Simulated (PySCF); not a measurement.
# Curvature of the energy in the electron number along the noble gases

Calculated with PySCF 2.14, in def2-SVP, non-relativistic, def2-SVP with the def2 core potential (28 electrons), ECP, def2-SVP with the def2 core potential (60 electrons), ECP: one orbital is emptied in steps, and each cell gives the departure of E from the straight line at half an electron, in eV (from a cubic fit). The exact functional gives zero.

```json
{"species": "Ne", "orbital": "2p beta", "LDA": "-2.38", "PBE": "-2.27", "r2SCAN": "-1.98", "PBE0": "-1.52", "BHandHLYP": "-0.80", "LC-wPBE": "-0.91", "wB97X": "-0.88", "UHF": "0.70"}
{"species": "Ar", "orbital": "3p beta", "LDA": "-1.53", "PBE": "-1.47", "r2SCAN": "-1.34", "PBE0": "-1.04", "BHandHLYP": "-0.63", "LC-wPBE": "-0.30", "wB97X": "-0.41", "UHF": "0.26"}
{"species": "Kr", "orbital": "4p beta", "LDA": "-1.31", "PBE": "-1.27", "r2SCAN": "-1.16", "PBE0": "-0.89", "BHandHLYP": "-0.55", "LC-wPBE": "-0.17", "wB97X": "-0.28", "UHF": "0.22"}
{"species": "Rn", "orbital": "6p beta", "LDA": "-1.01", "PBE": "-0.98", "r2SCAN": "-0.89", "PBE0": "-0.69", "BHandHLYP": "-0.42", "LC-wPBE": "-0.02", "wB97X": "-0.14", "UHF": "0.20"}
```

Estimate the missing row, Xe.

The calculation gives LDA -1.07; PBE -1.03; r2SCAN -0.94; PBE0 -0.72; BHandHLYP -0.44; LC-wPBE -0.04; wB97X -0.15; UHF 0.22.

How does the mean departure depend on the functional?

LDA -1.46 eV; PBE -1.40 eV; r2SCAN -1.26 eV; PBE0 -0.97 eV; BHandHLYP -0.57 eV; LC-wPBE -0.29 eV; wB97X -0.37 eV; UHF 0.32 eV. Semilocal functionals are convex (delocalisation error), Hartree-Fock is concave or straight, and exact exchange removes curvature roughly in proportion to its share, so among the functionals the range-separated hybrids usually come closest to zero.

No spin-orbit coupling is included.

Timing: 40 timed runs behind this needed 0.03 to 9.9 s of wall time each (median 1.3 s), on one thread of Arm Neoverse V1 or Arm Neoverse V2. The hosts were shared with other jobs, which can slow a run.
